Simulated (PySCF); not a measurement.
Gas-phase reaction: 2 CH2CF2 + 2 CH2 ⇌ 2 CHF2 + C4H6 (cyclic)

Computed with PySCF and rigid-rotor harmonic-oscillator thermochemistry at 1 bar. † marks an energy on the PBE0/def2-TZVP geometry and frequencies; other levels use their own. MP2 and CCSD(T) freeze the core. 6-31G* has spherical d functions here. Open shells (unrestricted): CH2 (multiplicity 3), CHF2 (multiplicity 2); the rest are closed-shell singlets. B3LYP is the form with VWN-RPA correlation. CHF2: computed as isolated molecules; such fragments, hydroxides, amides, oligomers or adducts are transient or little studied in the gas. MP2 isn't extrapolated to the basis-set limit; its ΔH°(298 K) is -395.9 kJ in def2-SVP and -412.0 kJ in def2-TZVPP. CCSD(T) isn't extrapolated to the basis-set limit; its ΔH°(298 K) is -382.7 kJ in def2-SVP and -392.2 kJ in def2-TZVPP. The harmonic model lacks anharmonicity and excited electronic states, which grow with temperature; levels with a mode under 35 cm⁻¹ are left out.

```tsv
level	ΔE electronic, kJ	ΔH°(298 K), kJ	ΔS°(298 K), J/K	ΔG°(2000 K), kJ
B3LYP/6-31G*	-437	-404	-147	-81
CCSD(T)/def2-SVP†	-416	-383	-146	-61
HF/6-31G*	-268	-230	-146	96
HF/def2-TZVP†	-264	-230	-146	92
M06-2X/def2-TZVP†	-423	-389	-146	-68
MP2/def2-TZVPP†	-445	-412	-146	-90
PBE/def2-SVP	-462	-431	-148	-108
PBE0/def2-QZVP†	-451	-417	-146	-95
ωB97M-V/def2-TZVP†	-440	-406	-146	-85
```
ΔH° is lowest at PBE/def2-SVP and highest at HF/6-31G*. No reference value is set beside these.
